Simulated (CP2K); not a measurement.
# PBE/DZVP-MOLOPT-SR-GTH (core potential) run of [NH4]+ (SMILES [NH4+])

Aim: the vertical singlet–triplet gap of [NH4]+ at PBE/DZVP-MOLOPT-SR-GTH (core potential), from 2 runs. 

The results are computed with CP2K 2026.2.

## Step 1: The molecule

[NH4]+: 5 atoms, total charge +1, spin state singlet. As SMILES, `[NH4+]`. Geometry: relaxed at PBE0-D4/def2-TZVP.

Bond lengths: N1–H2 1.024 Å, N1–H3 1.024 Å, N1–H4 1.024 Å, N1–H5 1.024 Å. Angles: H2–N1–H3 109.5°, H2–N1–H4 109.5°, H2–N1–H5 109.5°, H3–N1–H4 109.5°, H3–N1–H5 109.5°, H4–N1–H5 109.5°.

## Step 2: A single-point energy at PBE/DZVP-MOLOPT-SR-GTH (core potential)

job.inp

```
&GLOBAL
   PROJECT job
   RUN_TYPE ENERGY
   PRINT_LEVEL MEDIUM
&END

&FORCE_EVAL
   METHOD Quickstep
   &DFT
      BASIS_SET_FILE_NAME BASIS_MOLOPT
      POTENTIAL_FILE_NAME GTH_POTENTIALS
      CHARGE 1
      &QS
         METHOD GPW
         EPS_DEFAULT 1.0E-10
      &END
      &MGRID
         CUTOFF 400
         REL_CUTOFF 50
         NGRIDS 4
      &END
      &POISSON
         PERIODIC NONE
         POISSON_SOLVER MULTIPOLE
      &END
      &SCF
         SCF_GUESS ATOMIC
         EPS_SCF 1.0E-06
         MAX_SCF 40
         &OT
            MINIMIZER DIIS
            PRECONDITIONER FULL_ALL
         &END
         &OUTER_SCF
            EPS_SCF 1.0E-06
            MAX_SCF 8
         &END
      &END
      &XC
         &XC_FUNCTIONAL PBE
         &END
      &END
      &PRINT
         &MOMENTS
            PERIODIC F
            REFERENCE COM
            MAX_MOMENT 1
         &END
         &MO_CUBES
            NLUMO 1
            NHOMO -1
            WRITE_CUBE F
         &END
         &HIRSHFELD OFF
         &END
      &END
   &END
   &SUBSYS
      &CELL
         ABC 8.5 8.5 8.6
         PERIODIC NONE
      &END
      &COORD
         N      0.000010     0.000010     0.000000
         H      0.453330    -0.447860     0.801010
         H     -0.972430     0.216180     0.235210
         H      0.023940    -0.633460    -0.803650
         H      0.495160     0.865130    -0.232580
      &END
      &TOPOLOGY
         &CENTER_COORDINATES
         &END
      &END
      &KIND N
         BASIS_SET DZVP-MOLOPT-SR-GTH-q5
         POTENTIAL GTH-PBE-q5
      &END
      &KIND H
         BASIS_SET DZVP-MOLOPT-SR-GTH-q1
         POTENTIAL GTH-PBE-q1
      &END
   &END
&END
```

Run with:

```
$ OMP_NUM_THREADS=1 cp2k.psmp -i job.inp -o job.out
```

The log of the run:

```text
CP2K| version string:                                       CP2K version 2026.2
[...]
 GLOBAL| Method name                                                        CP2K
[...]
 GLOBAL| Run type                                                         ENERGY
[...]
 DFT| Spin restricted Kohn-Sham (RKS) calculation                            RKS
 DFT| Multiplicity                                                             1
[...]
 DFT| Charge                                                                   1
[...]
 FUNCTIONAL| PBE:
 QS| Method:                                                                 GPW
[...]
 QS| Density cutoff [a.u.]:                                                200.0
[...]
 QS| Relative density cutoff [a.u.]:                                        25.0
[...]
                             - Atoms:                                          5
[...]
                             - Spherical basis functions:                     33
[...]
 Number of electrons:                                                          8
[...]
     1 OT DIIS     0.15E+00    0.7     0.32904094       -11.4311734552 -1.14E+01
[...]
    11 OT DIIS     0.15E+00    0.7     0.00000071       -12.0723453044 -8.06E-11
  *** SCF run converged in    11 steps ***
[...]
  Overlap energy of the core charge distribution:               0.00000026142136
  Self energy of the core charge distribution:                -30.49251467522296
  Core Hamiltonian energy:                                      9.20931866815786
  Hartree energy:                                              12.94532385196442
  Exchange-correlation energy:                                 -3.73447341070084
  Total energy:                                               -12.07234530438017
[...]
                     Mulliken Population Analysis
 #  Atom  Element  Kind  Atomic population                           Net charge
       1     N        1          4.733770                              0.266230
       2     H        2          0.816552                              0.183448
       3     H        2          0.816530                              0.183470
       4     H        2          0.816559                              0.183441
       5     H        2          0.816589                              0.183411
 # Total charge                              8.000000                  1.000000
[...]
  Dipole moment [Debye]
    X= -0.5115664E-03 Y=  0.2894813E-03 Z=  0.4040797E-04  Total=      0.0005892
[...]
 HOMO - LUMO gap [eV] :   16.996384
 ENERGY| Total FORCE_EVAL ( QS ) energy [hartree]            -12.072345304380173
[...]
```

Run time: 9.3 s. Hardware: 1 thread of Arm Neoverse V2, shared host; peak memory 0.57 GiB.

## Step 3: The triplet at the same level

job.inp

```
&GLOBAL
  PROJECT job
  RUN_TYPE ENERGY
  PRINT_LEVEL MEDIUM
&END GLOBAL

&FORCE_EVAL
  METHOD Quickstep
  &DFT
    BASIS_SET_FILE_NAME BASIS_MOLOPT
    POTENTIAL_FILE_NAME GTH_POTENTIALS
    CHARGE 1
    MULTIPLICITY 3
    LSD T
    &QS
      METHOD GPW
      EPS_DEFAULT 1.0E-10
    &END QS
    &MGRID
      CUTOFF 400
      REL_CUTOFF 50
      NGRIDS 4
    &END MGRID
    &POISSON
      PERIODIC NONE
      POISSON_SOLVER MULTIPOLE
    &END POISSON
    &SCF
      SCF_GUESS ATOMIC
      EPS_SCF 1.0E-06
      MAX_SCF 40
      &OT
        MINIMIZER DIIS
        PRECONDITIONER FULL_SINGLE_INVERSE
      &END OT
      &OUTER_SCF
        EPS_SCF 1.0E-06
        MAX_SCF 10
      &END OUTER_SCF
    &END SCF
    &XC
      &XC_FUNCTIONAL PBE
      &END XC_FUNCTIONAL
    &END XC
    &PRINT
      &MOMENTS
        PERIODIC F
        REFERENCE COM
        MAX_MOMENT 1
      &END MOMENTS
      &MO_CUBES
        NLUMO 5
        NHOMO -1
        WRITE_CUBE F
      &END MO_CUBES
      &HIRSHFELD OFF
      &END HIRSHFELD
    &END PRINT
  &END DFT
  &SUBSYS
    &CELL
      ABC 8.5 8.5 8.6
      PERIODIC NONE
    &END CELL
    &COORD
      N      0.000010     0.000010     0.000000
      H      0.453330    -0.447860     0.801010
      H     -0.972430     0.216180     0.235210
      H      0.023940    -0.633460    -0.803650
      H      0.495160     0.865130    -0.232580
    &END COORD
    &TOPOLOGY
      &CENTER_COORDINATES
      &END CENTER_COORDINATES
    &END TOPOLOGY
    &KIND N
      BASIS_SET DZVP-MOLOPT-SR-GTH-q5
      POTENTIAL GTH-PBE-q5
    &END KIND
    &KIND H
      BASIS_SET DZVP-MOLOPT-SR-GTH-q1
      POTENTIAL GTH-PBE-q1
    &END KIND
  &END SUBSYS
&END FORCE_EVAL
```

Run with:

```
$ OMP_NUM_THREADS=1 cp2k.psmp -i job.inp > job.out 2>&1
```

The log of the run:

```text
CP2K| version string:                                       CP2K version 2026.2
[...]
 GLOBAL| Method name                                                        CP2K
[...]
 GLOBAL| Run type                                                         ENERGY
[...]
 DFT| Spin unrestricted (spin-polarized) Kohn-Sham calculation               UKS
 DFT| Multiplicity                                                             3
[...]
 DFT| Charge                                                                   1
[...]
 FUNCTIONAL| PBE:
 QS| Method:                                                                 GPW
[...]
 QS| Density cutoff [a.u.]:                                                200.0
[...]
 QS| Relative density cutoff [a.u.]:                                        25.0
[...]
                             - Atoms:                                          5
[...]
                             - Spherical basis functions:                     33
[...]
 Number of electrons:                                                          5
[...]
     1 OT DIIS     0.80E-01    1.2     0.20508548       -10.7897899449 -1.08E+01
[...]
     4 OT DIIS     0.80E-01    1.2     0.00000092       -11.4791663886 -5.79E-11
  *** SCF run converged in     4 steps ***
[...]
  Overlap energy of the core charge distribution:               0.00000026142136
  Self energy of the core charge distribution:                -30.49251467522296
  Core Hamiltonian energy:                                      9.71074984166716
  Hartree energy:                                              13.02917211381322
  Exchange-correlation energy:                                 -3.72657393026513
  Total energy:                                               -11.47916638858635
[...]
                     Mulliken Population Analysis
 #  Atom  Element  Kind  Atomic population (alpha,beta) Net charge  Spin moment
       1     N        1         2.782497     1.786835     0.430668     0.995662
       2     H        2         0.380789     0.411579     0.207632    -0.030790
       3     H        2         0.380818     0.411609     0.207573    -0.030791
       4     H        2         0.728420     0.194562     0.077019     0.533858
       5     H        2         0.727477     0.195415     0.077108     0.532061
 # Total charge and spin        5.000000     3.000000     1.000000     2.000000
[...]
  Dipole moment [Debye]
    X= -0.8166008E+00 Y= -0.3629674E+00 Z=  0.1630204E+01  Total=      1.8590720
[...]
 HOMO - LUMO gap [eV] :    1.655055
 ENERGY| Total FORCE_EVAL ( QS ) energy [hartree]            -11.479166388586346
[...]
```

Wall time 5 min (1 thread of Arm Neoverse V2, shared host); peak memory 0.71 GiB.

## Step 4: Summary of results

At PBE/DZVP-MOLOPT-SR-GTH (core potential):

```
                                        quantity         value
                           singlet: total energy  -12.07235 Eh
                            singlet: HOMO energy     -21.06 eV
                            singlet: LUMO energy      -4.07 eV
                          singlet: HOMO–LUMO gap      17.00 eV
                           triplet: total energy  -11.47917 Eh
     triplet: HOMO energy (highest over α and β)      -6.13 eV
                                   triplet: ⟨S²⟩         2.007
vertical energy of the triplet above the singlet     16.141 eV
```

In words: At this shape the triplet lies 16.14 eV (1557 kJ/mol) above the singlet.
